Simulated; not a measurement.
**2H MoSe2: enthalpy of formation by level of theory**

Static energies, relative to bcc Mo and trigonal Se. No measured value is used here.

```csv
level (code),value (eV/atom)
LDA,-0.728
PBE,-0.684
PBEsol,?
HSE06,-0.761
PBE0,-0.769
```

**Question.** Complete the blanks.

**Answer.** 
- PBEsol, value (eV/atom): -0.719

LDA: LDA has no dispersion term either, though it tends to give short spacings of layers, chains or molecules. PBE, HSE06, PBE0: for a layered or molecular solid the relaxed cell lies over 5 % above the published volume, where the minimum can be shallow. PBE, HSE06, PBE0: trigonal Se, which serves as reference, has a cell well above its measured volume. PBE, PBEsol, HSE06, PBE0: the cell comes from a level without a dispersion term, which matters for the spacing of layers, chains or molecules. Each level is taken at its own relaxed cell. Cutoffs and k meshes differ between the levels. The program's density-functional and Hartree–Fock values are scalar-relativistic unless marked +SOC, with PAW data made under PBE.
